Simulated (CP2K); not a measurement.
# Li2 (lithium dimer): BLYP-D3(BJ)/DZVP-MOLOPT-SR-GTH (core potential)

What is the energy change on altering one bond length of Li2 (lithium dimer) at BLYP-D3(BJ)/DZVP-MOLOPT-SR-GTH (core potential)? 

Program for the calculation: CP2K 2026.2.

2 further runs of the same task are left out: 2 set aside as unsound or not needed.

**1. The molecule**

Li2: 2 atoms, total charge 0, spin state singlet. As SMILES, `[Li][Li]`. Geometry: the measured bond length.

Bond lengths: Li1–Li2 2.673 Å.

**2. A single-point energy at BLYP-D3(BJ)/DZVP-MOLOPT-SR-GTH (core potential)**

Contents of calc.inp:

```
&GLOBAL
  PROJECT calc
  RUN_TYPE ENERGY
  PRINT_LEVEL MEDIUM
&END GLOBAL

&FORCE_EVAL
  METHOD QUICKSTEP
  &DFT
    BASIS_SET_FILE_NAME BASIS_MOLOPT
    POTENTIAL_FILE_NAME GTH_POTENTIALS
    ! Quickstep
    &QS
      METHOD GPW
      EPS_DEFAULT 1.0E-10
    &END QS
    ! real-space grids
    &MGRID
      CUTOFF 400
      REL_CUTOFF 50
      NGRIDS 4
    &END MGRID
    &POISSON
      PERIODIC NONE
      POISSON_SOLVER MULTIPOLE
    &END POISSON
    &SCF
      SCF_GUESS ATOMIC
      EPS_SCF 1.0E-06
      MAX_SCF 100
      ADDED_MOS 10
      &DIAGONALIZATION
        ALGORITHM STANDARD
      &END DIAGONALIZATION
      &MIXING
        METHOD DIRECT_P_MIXING
        ALPHA 0.4
      &END MIXING
    &END SCF
    ! exchange and correlation
    &XC
      &XC_FUNCTIONAL BLYP
      &END XC_FUNCTIONAL
      &VDW_POTENTIAL
        POTENTIAL_TYPE PAIR_POTENTIAL
        &PAIR_POTENTIAL
          TYPE DFTD3(BJ)
          PARAMETER_FILE_NAME dftd3.dat
          REFERENCE_FUNCTIONAL BLYP
          R_CUTOFF 15
        &END PAIR_POTENTIAL
      &END VDW_POTENTIAL
    &END XC
    &PRINT
      &MOMENTS
        PERIODIC F
        REFERENCE COM
        MAX_MOMENT 1
      &END MOMENTS
      &MO ON
        ENERGIES T
        OCCUPATION_NUMBERS T
        NDIGITS 6
        &EACH
          QS_SCF 0
        &END EACH
        ADD_LAST NUMERIC
      &END MO
      &HIRSHFELD OFF
      &END HIRSHFELD
    &END PRINT
  &END DFT
  ! atoms, cell and kinds
  &SUBSYS
    ! vacuum box
    &CELL
      ABC 9.4 9.4 12.1
      PERIODIC NONE
    &END CELL
    &COORD
      UNIT bohr
      Li     0.0000000     0.0000000     0.0000000
      Li     0.0000000     0.0000000     5.0510490
    &END COORD
    &TOPOLOGY
      &CENTER_COORDINATES
      &END CENTER_COORDINATES
    &END TOPOLOGY
    &KIND Li
      BASIS_SET DZVP-MOLOPT-SR-GTH-q3
      POTENTIAL GTH-BLYP-q3
    &END KIND
  &END SUBSYS
&END FORCE_EVAL
```

Started as:

```console
$ OMP_NUM_THREADS=1 cp2k.psmp -i calc.inp > calc.out 2>&1
```

Standard output (excerpt; [...] marks lines left out):

```text
CP2K| version string:                                       CP2K version 2026.2
[...]
 GLOBAL| Method name                                                        CP2K
[...]
 GLOBAL| Run type                                                         ENERGY
[...]
 *** WARNING in qs_environment.F:2210 :: More added MOs requested than     ***
 *** available. The full set of unoccupied MOs will be used. Use           ***
 *** 'ADDED_MOS -1' to always use all available MOs and to get rid of this ***
[...]
 DFT| Spin restricted Kohn-Sham (RKS) calculation                            RKS
 DFT| Multiplicity                                                             1
[...]
 DFT| Charge                                                                   0
[...]
 FUNCTIONAL| BECKE88:
 FUNCTIONAL| LYP:
[...]
 QS| Method:                                                                 GPW
[...]
 QS| Density cutoff [a.u.]:                                                200.0
[...]
 QS| Relative density cutoff [a.u.]:                                        25.0
[...]
                             - Atoms:                                          2
[...]
                             - Spherical basis functions:                     12
[...]
 Number of electrons:                                                          6
[...]
     1 P_Mix/Diag. 0.40E+00    0.9     0.54759925       -14.8755851941 -1.49E+01
[...]
    10 DIIS/Diag.  0.43E-07    0.9     0.00000002       -14.8997552831 -4.32E-11
  *** SCF run converged in    10 steps ***
[...]
  Overlap energy of the core charge distribution:               0.00000000000000
  Self energy of the core charge distribution:                -12.69426562982452
  Core Hamiltonian energy:                                      0.51371809206559
  Hartree energy:                                               0.86918886221239
  Exchange-correlation energy:                                 -3.58688456533035
  Dispersion energy:                                           -0.00151204220724
  Total energy:                                               -14.89975528308413
[...]
                     Mulliken Population Analysis
 #  Atom  Element  Kind  Atomic population                           Net charge
       1     Li       1          3.000000                              0.000000
       2     Li       1          3.000000                             -0.000000
 # Total charge                              6.000000                  0.000000
[...]
  Dipole moment [Debye]
    X=  0.1464741E-09 Y=  0.1464742E-09 Z=  0.5609948E-11  Total=      0.0000000
 ENERGY| Total FORCE_EVAL ( QS ) energy [hartree]            -14.899755283084131
[...]
```

Run time: 11 s. Hardware: 1 thread of Arm Neoverse V2, shared host; peak memory 0.9 GiB.

**3. The distorted shape**

Contents of gas.inp:

```
&GLOBAL
  PROJECT gas
  RUN_TYPE ENERGY
  PRINT_LEVEL MEDIUM
&END GLOBAL

&FORCE_EVAL
  METHOD QUICKSTEP
  &DFT
    BASIS_SET_FILE_NAME BASIS_MOLOPT
    POTENTIAL_FILE_NAME GTH_POTENTIALS
    CHARGE 0
    MULTIPLICITY 1
    ! Quickstep
    &QS
      METHOD GPW
      EPS_DEFAULT 1.0E-10
    &END QS
    ! real-space grids
    &MGRID
      CUTOFF 400
      REL_CUTOFF 50
      NGRIDS 4
    &END MGRID
    ! cluster boundary conditions
    &POISSON
      PERIODIC NONE
      POISSON_SOLVER MULTIPOLE
    &END POISSON
    &SCF
      SCF_GUESS ATOMIC
      EPS_SCF 1.0E-06
      MAX_SCF 30
      &OT ON
        MINIMIZER CG
        PRECONDITIONER FULL_ALL
      &END OT
      &OUTER_SCF
        EPS_SCF 1.0E-06
        MAX_SCF 5
      &END OUTER_SCF
    &END SCF
    ! functional
    &XC
      &XC_FUNCTIONAL BLYP
      &END XC_FUNCTIONAL
      &VDW_POTENTIAL
        POTENTIAL_TYPE PAIR_POTENTIAL
        &PAIR_POTENTIAL
          TYPE DFTD3(BJ)
          PARAMETER_FILE_NAME dftd3.dat
          REFERENCE_FUNCTIONAL BLYP
          R_CUTOFF 15
        &END PAIR_POTENTIAL
      &END VDW_POTENTIAL
    &END XC
    &PRINT
      &MOMENTS
        PERIODIC F
        REFERENCE COM
        MAX_MOMENT 1
      &END MOMENTS
      &MO_CUBES
        NLUMO 3
        NHOMO -1
        WRITE_CUBE F
      &END MO_CUBES
      &HIRSHFELD OFF
      &END HIRSHFELD
    &END PRINT
  &END DFT
  &SUBSYS
    &CELL
      ABC [angstrom] 9.4 9.4 15.3
      PERIODIC NONE
    &END CELL
    &COORD
      Li     4.700000     4.700000     4.709800
      Li     4.700000     4.700000    10.590200
    &END COORD
    &KIND Li
      BASIS_SET DZVP-MOLOPT-SR-GTH-q3
      POTENTIAL GTH-BLYP-q3
    &END KIND
  &END SUBSYS
&END FORCE_EVAL
```

Started as:

```console
$ OMP_NUM_THREADS=1 cp2k.psmp -i gas.inp -o gas.out
```

Standard output (excerpt; [...] marks lines left out):

```text
CP2K| version string:                                       CP2K version 2026.2
[...]
 GLOBAL| Method name                                                        CP2K
[...]
 GLOBAL| Run type                                                         ENERGY
[...]
 DFT| Spin restricted Kohn-Sham (RKS) calculation                            RKS
 DFT| Multiplicity                                                             1
[...]
 DFT| Charge                                                                   0
[...]
 FUNCTIONAL| BECKE88:
 FUNCTIONAL| LYP:
[...]
 QS| Method:                                                                 GPW
[...]
 QS| Density cutoff [a.u.]:                                                200.0
[...]
 QS| Relative density cutoff [a.u.]:                                        25.0
[...]
                             - Atoms:                                          2
[...]
                             - Spherical basis functions:                     12
[...]
 Number of electrons:                                                          6
[...]
     1 OT CG       0.15E+00    1.1     0.66461699       -13.6516968726 -1.37E+01
[...]
    18 OT CG       0.25E+00    1.2     0.00000075       -14.8605059131 -1.26E-11
  *** SCF run converged in    18 steps ***
[...]
  Overlap energy of the core charge distribution:               0.00000000000000
  Self energy of the core charge distribution:                -12.69426562982452
  Core Hamiltonian energy:                                      0.45536239337113
  Hartree energy:                                               0.90708227504823
  Exchange-correlation energy:                                 -3.52723224441782
  Dispersion energy:                                           -0.00145270723957
  Total energy:                                               -14.86050591306254
[...]
                     Mulliken Population Analysis
 #  Atom  Element  Kind  Atomic population                           Net charge
       1     Li       1          3.000000                             -0.000000
       2     Li       1          3.000000                              0.000000
 # Total charge                              6.000000                 -0.000000
[...]
  Dipole moment [Debye]
    X=  0.1808017E-09 Y=  0.1808021E-09 Z=  0.1480538E-05  Total=      0.0000015
[...]
 HOMO - LUMO gap [eV] :    0.233381
 ENERGY| Total FORCE_EVAL ( QS ) energy [hartree]            -14.860505913062537
[...]
```

Run time: 35 s. Hardware: 1 thread of Arm Neoverse V2, shared host; peak memory 1.1 GiB.

**4. What came out**

Level: BLYP-D3(BJ)/DZVP-MOLOPT-SR-GTH (core potential).

| quantity | value |
| --- | --- |
| first shape: total energy | -14.89976 Eh |
| first shape: dipole moment | 0.00 D |
| first shape: HOMO energy | -2.96 eV |
| first shape: LUMO energy | -1.53 eV |
| first shape: HOMO–LUMO gap | 1.42 eV |
| first shape: dispersion energy | -3.97 kJ/mol |
| distorted shape: total energy | -14.86051 Eh |
| distorted shape: dipole moment | 0.00 D |
| distorted shape: HOMO energy | -2.72 eV |
| distorted shape: LUMO energy | -2.49 eV |
| distorted shape: HOMO–LUMO gap | 0.23 eV |
| distorted shape: dispersion energy | -3.81 kJ/mol |
| energy change with the Li1–Li2 bond stretched from 2.673 to 5.880 Å | 1.068 eV |

What this shows: One bond (distorted shape) is far stretched, which a spin-restricted single reference describes badly; a broken-symmetry solution may lie lower. With the Li1–Li2 bond stretched from 2.673 to 5.880 Å the energy rises by 1.07 eV (103 kJ/mol). The first shape isn't relaxed at this level, so the change isn't measured from a minimum. A restricted reference can't describe the breaking bond well at this length.
